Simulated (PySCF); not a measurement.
Predicted spectroscopic data

- GFN2-xTB structure
- GIAO PBE0/pcSseg-1 shieldings
- program: PySCF 2.14.0 with density-fitted response routines
- isolated molecule, equivalent nuclei averaged, no relativistic terms, one computed conformer

Chemical shifts δ = σref − σ; TMS for 1H and 13C, all at this level. Where no couplings were computed, multiplicities follow the n + 1 count of equivalent neighbours, and m marks all less simple cases (inequivalent or close neighbours, rings, F or P nearby). Shifts are as computed. Against solution values, carbons near 30 ppm lie about +3 ppm off and those near 130 ppm about +5 ppm. Of 1211 compounds with measured shifts, 218 miss one by over three times the rms of a fit or turn the order of signals round; such compounds aren't used in these exercises.

Compound 1 (C$_{8}$H$_{8}$O). 1H NMR (500 MHz, computed): δ 8.39 (d, 2H), 7.82 (m, 1H), 7.77 (m, 2H), 2.66 (s, 3H). 13C{1H} NMR (computed): δ 200.2 (C), 140.0 (C), 139.0 (CH), 135.1 (CH), 133.8 (CH), 28.7 (CH3). Structure: SMILES CC(=O)c1ccccc1.

Compound 2 (C$_{8}$H$_{8}$O). 1H NMR (500 MHz, computed): δ 7.56 (d, 1H), 7.34 (m, 1H), 7.33 (m, 1H), 7.16 (m, 1H), 7.10 (m, 1H), 2.33 (s, 3H). 13C{1H} NMR (computed): δ 187.6 (C), 165.7 (C), 150.4 (CH), 141.0 (CH), 140.0 (CH), 139.1 (CH), 138.4 (CH), 28.8 (CH3). Structure: SMILES Cc1cccccc1=O.

Of two timed runs behind this (PBE0/pcSseg-1 NMR shielding; inputs of 17 atoms), the shorter took 20 s of wall time and the longer 28 s, on one thread (processor not recorded).
